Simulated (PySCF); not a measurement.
# triplet BH3F−: levels of theory compared

We compute a comparison of 6 runs (U-r2SCAN/STO-6G, UB3LYP/STO-6G, UPBE0/STO-6G, NEVPT2(4,4)/STO-6G, ROCCSD(T)/STO-6G, UCCSD(T)/STO-6G) of triplet BH3F−. Input form: a Python script.

The results are computed with PySCF 2.14.0.

8 further runs of the same task are left out: 8 set aside as unsound or not needed.

### Step 1. Starting point

The species is BH3F− (5 atoms), meant as a triplet with charge -1. As SMILES of the parent species, `[H][B-]([H])([H])F`. The coordinates come from a GFN2-xTB relaxation. That shape belongs to the parent species and isn't relaxed for this state.

Bond lengths: B1–F2 1.447 Å, B1–H3 1.227 Å, B1–H4 1.228 Å, B1–H5 1.226 Å. Angles: F2–B1–H3 108.4°, F2–B1–H4 108.4°, F2–B1–H5 108.4°, H3–B1–H4 110.5°, H3–B1–H5 110.6°, H4–B1–H5 110.5°.

### Step 2. The energy at U-r2SCAN/STO-6G (run 1)

Contents of job.py:

```python
from pyscf import gto, dft

molecule = gto.Mole()
molecule.atom = [
    ('B', (-0.000350, 0.000360, -0.057130)),
    ('F', (0.012500, -0.020940, 1.389230)),
    ('H', (1.160070, 0.011720, -0.454270)),
    ('H', (-0.590550, 1.012650, -0.424140)),
    ('H', (-0.581670, -1.003790, -0.453700)),
]
molecule.basis = 'sto-6g'
molecule.verbose = 4
molecule.charge = -1
molecule.spin = 2
molecule.max_memory = 1860
molecule.build()

calc0 = dft.UKS(molecule)
calc0.xc = 'r2scan'
calc0.conv_tol = 1e-10
calc0.grids.level = 5
calc0.kernel()
if not calc0.converged:
    calc0 = calc0.newton().run(calc0.mo_coeff, calc0.mo_occ)

etot = calc0.e_tot
print('Final energy', etot)
```

Run with:

```
$ OMP_NUM_THREADS=1 python job.py
```

The program printed:

```text
PySCF version 2.14.0

[... 64 lines left out ...]
[... the frontier-level lines of each cycle are left out ...]
[... 17 lines left out ...]
[... 17 lines left out ...]
[... 17 lines left out ...]
[... 17 lines left out ...]
[... 1 line left out ...]
cycle= 14 E= -125.337158089194  delta_E= -1.5e-10  |g|= 8.78e-07  |ddm|= 0.000302


cycle= 15 E= -125.337158089195  delta_E= -1.9e-12  |g|= 4.08e-07  |ddm|= 8.02e-06


Extra cycle  E= -125.337158089195  delta_E= 3.41e-13  |g|= 8.22e-07  |ddm|= 3.23e-06
converged SCF energy = -125.337158089195  <S^2> = 2.0016224  2S+1 = 3.0010814
Final energy -125.33715808919516
```

Wall time 11 s (1 thread of Arm Neoverse N1, shared host); peak memory 0.19 GiB.

### Step 3. A single-point energy at UB3LYP/STO-6G (run 2)

Contents of input.py:

```python
from pyscf import gto, dft

mol = gto.M(
    atom='''
B     -0.000350     0.000360    -0.057130
F      0.012500    -0.020940     1.389230
H      1.160070     0.011720    -0.454270
H     -0.590550     1.012650    -0.424140
H     -0.581670    -1.003790    -0.453700
''',
    basis='sto-6g',
    charge=-1,
    spin=2,
    max_memory=1860,
    verbose=4,
)

ks = dft.UKS(mol)
ks.xc = 'b3lyp'
ks.conv_tol = 1e-10
ks.grids.level = 5
ks.kernel()
if not ks.converged:
    ks = ks.newton().run(ks.mo_coeff, ks.mo_occ)

e_final = ks.e_tot
print('E(%s) = %.9f' % ('B3LYP', e_final))
```

Run with:

```
$ OMP_NUM_THREADS=1 python input.py
```

The program printed:

```text
PySCF version 2.14.0

[... 61 lines left out ...]
[... the frontier-level lines of each cycle are left out ...]
[... 23 lines left out ...]
[... 23 lines left out ...]
[... 23 lines left out ...]
[... 23 lines left out ...]
[... 1 line left out ...]
cycle= 18 E= -125.383846451564  delta_E= -8.65e-10  |g|= 4.9e-06  |ddm|= 0.000241


cycle= 19 E= -125.383846451594  delta_E= -2.99e-11  |g|= 2.09e-06  |ddm|= 0.000113


Extra cycle  E= -125.383846451587  delta_E= 6.85e-12  |g|= 3.5e-06  |ddm|= 1.24e-05
converged SCF energy = -125.383846451587  <S^2> = 2.0012533  2S+1 = 3.0008354
E(B3LYP) = -125.383846452
```

Wall time 11 s (1 thread of Arm Neoverse N1, shared host); peak memory 0.18 GiB.

Runs 3 to 5 aren't shown in full; the table further down has their settings and results.

### Step 4. The energy at UCCSD(T)/STO-6G (run 6)

Contents of job.py:

```python
from pyscf import gto, cc

system = gto.M(
    atom='''
B     -0.000350     0.000360    -0.057130
F      0.012500    -0.020940     1.389230
H      1.160070     0.011720    -0.454270
H     -0.590550     1.012650    -0.424140
H     -0.581670    -1.003790    -0.453700
''',
    basis='sto-6g',
    spin=2,
    max_memory=1860,
    charge=-1,
    verbose=3,
)

mf = system.UHF()
mf.conv_tol = 1e-10
mf.kernel()
if not mf.converged:
    mf = mf.newton().run(mf.mo_coeff, mf.mo_occ)

mycc = cc.CCSD(mf, frozen=2)
mycc.kernel()
e_t = mycc.ccsd_t()
e_tot = mycc.e_tot + e_t
print('E = %.10f Eh' % e_tot)
```

Run with:

```
$ OMP_NUM_THREADS=1 python job.py
```

The program printed:

```text
WARN: HOMO 0.43325284457597 >= LUMO -0.304224365110168

WARN: HOMO 0.61118973792181 >= LUMO 0.384520403914087

WARN: HOMO 0.517401174435435 >= LUMO 0.397263745651199

WARN: HOMO 0.48165232295872 >= LUMO 0.456928208781311

converged SCF energy = -124.76216496248  <S^2> = 2.0060306  2S+1 = 3.0040177
E(UCCSD) = -124.82019109488  E_corr = -0.05802613240001236
UCCSD(T) correction = -0.000480523425194386
E = -124.8206716183 Eh
```

Wall time 1.4 s (1 thread of Arm Neoverse N1, shared host); peak memory 0.12 GiB.

### Step 5. Overview of the runs

| run | level | integration grid | active selection | energy (Eh) | HOMO energy (eV) | ⟨S²⟩ | wall time |
| --- | --- | --- | --- | --- | --- | --- | --- |
| 1 | U-r2SCAN/STO-6G | 5 | – | -125.337158 | 18.21 | 2.002 | 11 s |
| 2 | UB3LYP/STO-6G | 5 | – | -125.383846 | 17.22 | 2.001 | 11 s |
| 3 | UPBE0/STO-6G | 5 | – | -125.251372 | 16.99 | 2.001 | 10 s |
| 4 | NEVPT2(4,4)/STO-6G | – | mp2 natural orbitals | -124.805514 | – | – | 2 s |
| 5 | ROCCSD(T)/STO-6G | – | – | -124.820665 | – | 2.000 | 1.4 s |
| 6 | UCCSD(T)/STO-6G | – | – | -124.820672 | 12.16 | 2.006 | 1.4 s |

### Step 6. Results

| quantity | value |
| --- | --- |
| run 6: total energy | -124.82067 Eh |
| run 6: HOMO energy (Hartree–Fock orbitals) (highest over α and β) | 12.16 eV |
| run 6: LUMO energy (Hartree–Fock orbitals) (lowest over α and β) | 14.34 eV |
| run 6: correlation energy (2 core orbitals frozen) | -58.5 mEh |
| run 6: (T) correction | -0.48 mEh |
| run 6: ⟨S²⟩ of the reference determinant | 2.006 |
| run 6: T1 diagnostic | 0.016 |

What this shows: Totals of different functionals can't be ranked against each other. In runs 1, 2, 3, 4, 5, 6 the HOMO lies above zero, so the outermost electron may be held by the basis alone. In runs 1, 2, 3, 4, 5, 6 the basis is minimal, so the values are rough. All runs together took 37 s, the longest 11 s.
